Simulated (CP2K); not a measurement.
# A workflow on B2H4F− (SMILES B[BH2-]F)

Wanted: a geometry optimisation (singlet B2H4F−, AM1), then energy and forces (triplet B2H4F−, AM1), then a structure relaxation (triplet B2H4F−, AM1) of B2FH4. 

The results are computed with CP2K 2026.2.

## (1) The structure to begin with

The species is B2H4F− (7 atoms), meant as a singlet with charge -1. As SMILES, `B[BH2-]F`. The shape is that of a GFN2-xTB optimisation. The run starts from this shape.

Bond lengths: B1–B2 1.681 Å, B2–F3 1.482 Å, B1–H4 1.197 Å, B1–H5 1.194 Å, B2–H6 1.236 Å, B2–H7 1.237 Å. Angles: B1–B2–F3 115.0°, B1–B2–H6 111.7°, B1–B2–H7 111.7°, F3–B2–H6 105.7°, F3–B2–H7 105.6°, B2–B1–H4 120.9°, B2–B1–H5 127.4°, H6–B2–H7 106.6°, H4–B1–H5 111.7°.

## (2) A geometry optimisation at AM1 (run 1)

run.inp reads:

```
&FORCE_EVAL
  METHOD Quickstep
  &DFT
    CHARGE -1
    &QS
      METHOD AM1
      EPS_DEFAULT 1.0E-10
      &SE
        &COULOMB
          CUTOFF [angstrom] 50
          RC_RANGE [angstrom] 0
        &END
        &EXCHANGE
          CUTOFF [angstrom] 50
          RC_RANGE [angstrom] 0
        &END
      &END
    &END
    &POISSON
      PERIODIC NONE
      POISSON_SOLVER ANALYTIC
    &END
    &SCF
      SCF_GUESS ATOMIC
      EPS_SCF 1.0E-07
      MAX_SCF 150
      &DIAGONALIZATION
        ALGORITHM STANDARD
      &END
      &MIXING
        METHOD DIRECT_P_MIXING
        ALPHA 0.4
      &END
    &END
    &PRINT
      &MOMENTS
        PERIODIC F
        REFERENCE COM
        MAX_MOMENT 1
      &END
      &MULLIKEN OFF
      &END
      &HIRSHFELD OFF
      &END
    &END
  &END
  &SUBSYS
    &CELL
      ABC 11.6 10.9 11
      PERIODIC NONE
    &END
    &COORD
      B     -0.557490    -0.547080    -0.606600
      B      0.368860     0.392230     0.434760
      F      1.833710     0.217080     0.299000
      H     -1.752900    -0.488230    -0.588920
      H     -0.165490    -1.324120    -1.424330
      H      0.111990     0.150390     1.619360
      H      0.161310     1.599740     0.266740
    &END
    &TOPOLOGY
      &CENTER_COORDINATES
      &END
    &END
  &END
&END

&MOTION
  &GEO_OPT
    OPTIMIZER BFGS
    MAX_ITER 100
    MAX_FORCE 4.5E-04
    RMS_FORCE 3.0E-04
  &END
  &PRINT
    &TRAJECTORY
      &EACH
        GEO_OPT 1
      &END
    &END
    &FORCES ON
      &EACH
        GEO_OPT 1
      &END
    &END
    &RESTART OFF
    &END
    &RESTART_HISTORY OFF
    &END
  &END
&END

&GLOBAL
  PROJECT_NAME run
  RUN_TYPE GEO_OPT
  PRINT_LEVEL LOW
&END
```

Command:

```console
OMP_NUM_THREADS=1 cp2k.psmp -i run.inp -o run.out
```

The log of the run:

```text
CP2K| version string:                                       CP2K version 2026.2
 CP2K| Input file name                                                   run.inp

 GLOBAL| Basis set file name                                           BASIS_SET
 GLOBAL| Potential file name                                           POTENTIAL
 GLOBAL| Coordinate file name                                      __STD_INPUT__
 GLOBAL| Method name                                                        CP2K
 GLOBAL| Project name                                                        run
 GLOBAL| Run type                                                        GEO_OPT
 GLOBAL| FFT library                                                       FFTW3
 GLOBAL| Diagonalization library                                       ScaLAPACK
 GLOBAL| Global print level                                                  LOW
 GLOBAL| Total number of message passing processes                             1
 GLOBAL| Number of threads for this process                                    1
 GLOBAL| CPU model name                                                  UNKNOWN

 GENERATE|  Preliminary Number of Bonds generated:                             0
 GENERATE|  Achieved consistency in connectivity generation.

                                   2008 - 2015

 SEMIEMPIRICAL|                             Coulomb Integral cutoff/taper values
 SEMIEMPIRICAL| Cutoff [a.u.]                                             94.486
 SEMIEMPIRICAL| Taper  [a.u.]                                             94.486
 SEMIEMPIRICAL| Range  [a.u.]                                              0.000

 SEMIEMPIRICAL|                            Exchange Integral cutoff/taper values
 SEMIEMPIRICAL| Cutoff [a.u.]                                             94.486
 SEMIEMPIRICAL| Taper  [a.u.]                                             94.486
 SEMIEMPIRICAL| Range  [a.u.]                                              0.000

 TOTAL NUMBERS AND MAXIMUM NUMBERS

  Total number of            - Atomic kinds:                                   3
                             - Atoms:                                          7
                             - Shell sets:                                    10
                             - Shells:                                        10
                             - Primitive Cartesian functions:                 60
                             - Cartesian basis functions:                     16
                             - Spherical basis functions:                     16

  Maximum angular momentum of the orbital basis functions:                     1

 SCF PARAMETERS         Density guess:                                    ATOMIC
                        --------------------------------------------------------
                        max_scf:                                             150
                        max_scf_history:                                       0
                        max_diis:                                              4
                        --------------------------------------------------------
                        eps_scf:                                        1.00E-07
                        eps_scf_history:                                0.00E+00
                        eps_diis:                                       1.00E-01
                        eps_eigval:                                     1.00E-05
                        --------------------------------------------------------
                        level_shift [a.u.]:                             0.000000
                        --------------------------------------------------------
                        Mixing method:                           DIRECT_P_MIXING
                        --------------------------------------------------------
                        No outer SCF

 BFGS| Use rational function optimization for step estimation:                NO
 BFGS| Use model Hessian for initial guess:                                  YES
 BFGS| Restart Hessian:                                                       NO
 BFGS| Trust radius:                                                       0.472

 *******************************************************************************
 ***                     STARTING GEOMETRY OPTIMIZATION                      ***
 ***                                   BFGS                                  ***
 *******************************************************************************

 Extrapolation method: initial_guess

 Number of electrons:                                                         18
 Number of occupied orbitals:                                                  9
 Number of molecular orbitals:                                                 9

 Number of orbital functions:                                                 16
 Number of independent orbital functions:                                     16

 SCF WAVEFUNCTION OPTIMIZATION

[... 23 lines left out ...]
  *** SCF run converged in    20 steps ***
[... 11 lines left out ...]
 SE_DIPOLE| Dipole type                                             non-periodic
[... 2 lines left out ...]
 SE_DIPOLE| Derivative [a.u.]       0.00000000       0.00000000       0.00000000
[... 41 lines left out ...]
  *** SCF run converged in    12 steps ***
[... 11 lines left out ...]
 SE_DIPOLE| Dipole type                                             non-periodic
[... 2 lines left out ...]
 SE_DIPOLE| Derivative [a.u.]       0.00000000       0.00000000       0.00000000
[... 17 lines left out ...]
 OPT| Maximum step size is converged                                          NO
[... 6 lines left out ...]
 OPT| Convergence limit for maximum gradient                        0.0004500000
[... 4 lines left out ...]
 OPT| RMS gradient is converged                                               NO
[... 41 lines left out ...]
  Total energy [eV]:                                         -680.55822721470292
[... 5 lines left out ...]
 SE_DIPOLE| Moment [a.u.]          -0.67542728       0.14315351       0.12884903
[... 8 lines left out ...]
 OPT| Total energy [hartree]                                      -25.0100557473
[... 13 lines left out ...]
 OPT| Convergence limit for RMS step size                           0.0015000000
[... 4 lines left out ...]
 OPT| Maximum gradient is converged                                           NO
[... 22 lines left out ...]
  Step     Update method      Time    Convergence         Total energy    Change
[... 24 lines left out ...]
  Heat of formation [kcal/mol]:                               -83.84651357994443
[... 3 lines left out ...]
 SE_DIPOLE| Moment [Debye]         -1.65493153       0.37196135       0.33814091
[... 17 lines left out ...]
 OPT| Convergence limit for maximum step size                       0.0030000000
[... 4 lines left out ...]
 OPT| RMS step size is converged                                              NO
[... 6 lines left out ...]
 OPT| Convergence limit for RMS gradient                            0.0003000000
[... 34 lines left out ...]
  *** SCF run converged in    12 steps ***
[... 11 lines left out ...]
 SE_DIPOLE| Dipole type                                             non-periodic
[... 2 lines left out ...]
 SE_DIPOLE| Derivative [a.u.]       0.00000000       0.00000000       0.00000000
[... 17 lines left out ...]
 OPT| Maximum step size is converged                                          NO
[... 6 lines left out ...]
 OPT| Convergence limit for maximum gradient                        0.0004500000
[... 4 lines left out ...]
 OPT| RMS gradient is converged                                               NO
[... 40 lines left out ...]
  Total energy [eV]:                                         -680.57697104277236
[... 5 lines left out ...]
 SE_DIPOLE| Moment [a.u.]          -0.64152888       0.14325565       0.13001578
[... 8 lines left out ...]
 OPT| Total energy [hartree]                                      -25.0107445704
[... 13 lines left out ...]
 OPT| Convergence limit for RMS step size                           0.0015000000
[... 4 lines left out ...]
 OPT| Maximum gradient is converged                                           NO
[... 22 lines left out ...]
  Step     Update method      Time    Convergence         Total energy    Change
[... 23 lines left out ...]
  Heat of formation [kcal/mol]:                               -83.98349714391085
[... 3 lines left out ...]
 SE_DIPOLE| Moment [Debye]         -1.66610081       0.34583075       0.30987995
[... 17 lines left out ...]
 OPT| Convergence limit for maximum step size                       0.0030000000
[... 4 lines left out ...]
 OPT| RMS step size is converged                                              NO
[... 6 lines left out ...]
 OPT| Convergence limit for RMS gradient                            0.0003000000
[... 32 lines left out ...]
  *** SCF run converged in    10 steps ***
[... 11 lines left out ...]
 SE_DIPOLE| Dipole type                                             non-periodic
[... 2 lines left out ...]
 SE_DIPOLE| Derivative [a.u.]       0.00000000       0.00000000       0.00000000
[... 17 lines left out ...]
 OPT| Maximum step size is converged                                          NO
[... 6 lines left out ...]
 OPT| Convergence limit for maximum gradient                        0.0004500000
[... 4 lines left out ...]
 OPT| RMS gradient is converged                                              YES
[... 37 lines left out ...]
  Total energy [eV]:                                         -680.57877102097359
[... 1 line left out ...]
  Atomic reference energy [eV]:                               676.93641134258576
  Heat of formation [kcal/mol]:                               -83.99481623933605

 SE_DIPOLE| Dipole type                                             non-periodic
 SE_DIPOLE| Moment [a.u.]          -0.66401639       0.13433325       0.11997928
 SE_DIPOLE| Moment [Debye]         -1.68776116       0.34144104       0.30495687
 SE_DIPOLE| Derivative [a.u.]       0.00000000       0.00000000       0.00000000

 ENERGY| Total FORCE_EVAL ( QS ) energy [hartree]            -25.010810718360290

 OPT| **************************************************************************
 OPT| Step number                                                              8
 OPT| Optimization method                                                   BFGS
 OPT| Total energy [hartree]                                      -25.0108107184
 OPT| Effective energy change [hartree]                            -0.0000013741
 OPT| Predicted energy change [hartree]                            -0.0000013365
 OPT| Scaling factor                                                0.0000000000
 OPT| Step size                                                     0.0027655787
 OPT| Trust radius                                                  0.4724315332
 OPT| Decrease in energy                                                     YES
 OPT| Used time [s]                                                        0.013
 OPT|
 OPT| Maximum step size                                             0.0027655787
 OPT| Convergence limit for maximum step size                       0.0030000000
 OPT| Maximum step size is converged                                         YES
 OPT|
 OPT| RMS step size                                                 0.0013853245
 OPT| Convergence limit for RMS step size                           0.0015000000
 OPT| RMS step size is converged                                             YES
 OPT|
 OPT| Maximum gradient                                              0.0001007433
 OPT| Convergence limit for maximum gradient                        0.0004500000
 OPT| Maximum gradient is converged                                          YES
 OPT|
 OPT| RMS gradient                                                  0.0000383793
 OPT| Convergence limit for RMS gradient                            0.0003000000
 OPT| RMS gradient is converged                                              YES
 OPT| **************************************************************************
 OPT| Estimated peak process memory after this step [MiB]                    138

 *******************************************************************************
 ***                    GEOMETRY OPTIMIZATION COMPLETED                      ***
 *******************************************************************************

 write_final_structure: Optimization converged, writing XYZ file gladly:
  run-FINAL-1_8.xyz

 write_final_structure: Optimization converged, writing CIF file gladly:
  run-FINAL-1_8.cif

 write_final_structure: Done!

                    Reevaluating energy at the minimum

 Extrapolation method: ASPC

 Number of electrons:                                                         18
 Number of occupied orbitals:                                                  9
 Number of molecular orbitals:                                                 9

 Number of orbital functions:                                                 16
 Number of independent orbital functions:                                     16

 SCF WAVEFUNCTION OPTIMIZATION

  Step     Update method      Time    Convergence         Total energy    Change
  ------------------------------------------------------------------------------
     1 P_Mix/Diag. 0.40E+00    0.0     0.00152430       -25.0107983978 -2.50E+01
     2 P_Mix/Diag. 0.40E+00    0.0     0.00116088       -25.0108018203 -3.42E-06
     3 DIIS/Diag.  0.14E-03    0.0     0.00156344       -25.0108044798 -2.66E-06
     4 DIIS/Diag.  0.45E-04    0.0     0.00009811       -25.0108106917 -6.21E-06
     5 DIIS/Diag.  0.89E-04    0.0     0.00006650       -25.0108106462  4.55E-08
     6 DIIS/Diag.  0.64E-04    0.0     0.00017837       -25.0108106797 -3.35E-08
     7 DIIS/Diag.  0.93E-06    0.0     0.00000195       -25.0108107183 -3.86E-08
     8 DIIS/Diag.  0.45E-06    0.0     0.00000171       -25.0108107184 -2.00E-11
     9 DIIS/Diag.  0.59E-07    0.0     0.00000015       -25.0108107184 -6.12E-12
    10 DIIS/Diag.  0.35E-07    0.0     0.00000005       -25.0108107184 -5.68E-14

  *** SCF run converged in    10 steps ***

  Core-core repulsion energy [eV]:                            707.61439658934114
  Core Hamiltonian energy [eV]:                             -1103.21442091257063
  Two-electron integral energy [eV]:                         -569.95749339548911
  Electronic energy [eV]:                                   -1388.19316761031519

  Total energy [eV]:                                         -680.57877102097405

  Atomic reference energy [eV]:                               676.93641134258576
  Heat of formation [kcal/mol]:                               -83.99481623934719

 SE_DIPOLE| Dipole type                                             non-periodic
 SE_DIPOLE| Moment [a.u.]          -0.66401668       0.13433322       0.11997942
 SE_DIPOLE| Moment [Debye]         -1.68776189       0.34144096       0.30495723
 SE_DIPOLE| Derivative [a.u.]       0.00000000       0.00000000       0.00000000

 ENERGY| Total FORCE_EVAL ( QS ) energy [hartree]            -25.010810718360279

 MEMORY| Estimated peak process memory [MiB]                                 139

 -------------------------------------------------------------------------------
 -                                                                             -
 -                                T I M I N G                                  -
 -                                                                             -
 -------------------------------------------------------------------------------
 SUBROUTINE                       CALLS  ASD         SELF TIME        TOTAL TIME
                                MAXIMUM       AVERAGE  MAXIMUM  AVERAGE  MAXIMUM
 CP2K                                 1  1.0    0.002    0.002    0.167    0.167
 cp_geo_opt                           1  2.0    0.000    0.000    0.161    0.161
 geoopt_bfgs                          1  3.0    0.002    0.002    0.161    0.161
 cp_eval_at                          10  4.0    0.001    0.001    0.155    0.155
 qs_energies                         10  5.9    0.000    0.000    0.144    0.144
 qs_forces                            9  5.0    0.000    0.000    0.141    0.141
 scf_env_do_scf                      10  6.9    0.000    0.000    0.129    0.129
 scf_env_do_scf_inner_loop          121  7.9    0.005    0.005    0.129    0.129
 qs_scf_new_mos                     121  8.9    0.001    0.001    0.086    0.086
 calculate_dm_sparse                130  9.9    0.000    0.000    0.054    0.054
 cp_dbcsr_plus_fm_fm_t              130 10.9    0.001    0.001    0.053    0.053
 dbcsr_multiply_generic             130 11.9    0.003    0.003    0.043    0.043
 rebuild_ks_matrix                  130  9.7    0.000    0.000    0.032    0.032
 build_se_fock_matrix               130 10.7    0.001    0.001    0.032    0.032
 qs_ks_update_qs_env                121  8.9    0.000    0.000    0.030    0.030
 -------------------------------------------------------------------------------

 -------------------------------------------------------------------------------
```

It took 0.4 s on 1 thread of Arm Neoverse V1, shared host.

The path in brief:

```
step  energy from the first frame kept (eV)  largest force (eV/Å)
   1                                 0.0000                1.0142
   2                                -0.0262                1.0738
   3                                -0.0403                0.3286
   4                                -0.0440                0.0784
   5                                -0.0449                0.0814
   6                                -0.0462                0.0860
   7                                -0.0467                0.0335
   8                                -0.0467                0.0061
   9                                -0.0467                0.0061
```

After the run. Bond lengths: B1–B2 1.586 Å, B2–F3 1.350 Å, B1–H4 1.207 Å, B1–H5 1.209 Å, B2–H6 1.225 Å, B2–H7 1.225 Å. Angles: B1–B2–F3 117.3°, B1–B2–H6 103.3°, B1–B2–H7 103.3°, F3–B2–H6 111.5°, F3–B2–H7 111.5°, B2–B1–H4 122.4°, B2–B1–H5 128.6°, H6–B2–H7 109.2°, H4–B1–H5 109.0°.

(Part 1 of 2 ends here.)
